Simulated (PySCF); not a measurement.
What does the LC-wPBE/def2-SVP structure of `C=C(F)C(N)=O` look like in three dimensions?

```xyz
10
C3H4FNO angstrom
C     -1.7819    0.2514    0.3464
C     -0.5111    0.4325    0.0330
F     -0.0583    1.5744   -0.5115
C      0.5459   -0.6155    0.2505
N      1.7853   -0.2485   -0.1452
O      0.2707   -1.6875    0.7410
H     -2.0623   -0.7065    0.7845
H     -2.5287    1.0275    0.1771
H      2.5404   -0.9099   -0.0252
H      1.9604    0.6606   -0.5472
```

Any rigid rotation of these coordinates is as good. Atoms count from 1 in this order. The 6 heavy atoms lie in one plane (0.004 Å rms). N5 (amide nitrogen) is planar (angles 121.3°, 120.5° and 118.2°, sum 360.0°, 0.00 Å off the plane of its three neighbours). H10 on N5 lies 2.22 Å from F3, 4 bonds away (angle at H 102°; Bondi radii sum to 2.67 Å). Of the pairs four or more bonds apart, those above aside, O6···H7 is among the closest relative to their van der Waals radii: 2.53 Å, 93 % of the sum of Bondi's values.

Bonds between heavy atoms (Å): C1=C2 1.321, C2–F3 1.344, C2–C4 1.504, C4–N5 1.352, C4=O6 1.211.

Level of theory: PySCF 2.14.0, LC-wPBE/def2-SVP geometry optimisation, gas phase.

Point group: Cs (every atom within 0.08 Å of its image). Whether it is a minimum is left open (no frequencies). The numbers are those of one conformer (C1–C2–C4–N5 179°, C2–C4–N5–H 180° and 0°).

Timing: the LC-wPBE/def2-SVP geometry optimisation behind this (10 atoms in its input) needed 66 s of wall time on one thread of Intel Xeon Platinum 8259CL, with a peak memory of 0.52 GiB. The host was shared with other jobs.
